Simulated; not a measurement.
Results of the Gaussian-basis code of the program.

Basis-set series for C3H4F2, SMILES `C/C(F)=C\F`. Charge 0, multiplicity 1. The geometry is a stationary point of PBE0-D4/def2-TZVP.

| functional | basis | functions | energy (Eh) | HOMO (eV) | LUMO (eV) |
| --- | --- | --- | --- | --- | --- |
| PBE0-D4 | def2-SVP | 90 | -315.80942 | -7.02 | 0.77 |
| PBE0-D4 | def2-TZVPP | 211 | -316.18268 | -7.13 | 0.56 |
| ωB97M-V | def2-SVP | 90 | -316.02323 | -9.27 | 3.01 |
| ωB97M-V | def2-TZVPP | 211 | -316.40816 | -9.40 | 2.71 |

(1) Give the rows for def2-QZVPP. (Estimate.)

Answers

(1) The calculation gave: 
```
functional       basis  functions  energy (Eh)  HOMO (eV)  LUMO (eV)
   PBE0-D4  def2-QZVPP        405   -316.19935      -7.17       0.46
   ωB97M-V  def2-QZVPP        405   -316.42406      -9.44       1.96
```

Positive LUMOs are unbound and depend on the basis.

Wall-clock times of runs on this molecule (9 atoms): PBE0-D4/def2-SVP single point, 0.95 s; PBE0-D4/def2-TZVP vibrational analysis, 1.8 min. They ran on 2 threads (processor not recorded). The program was a development build.
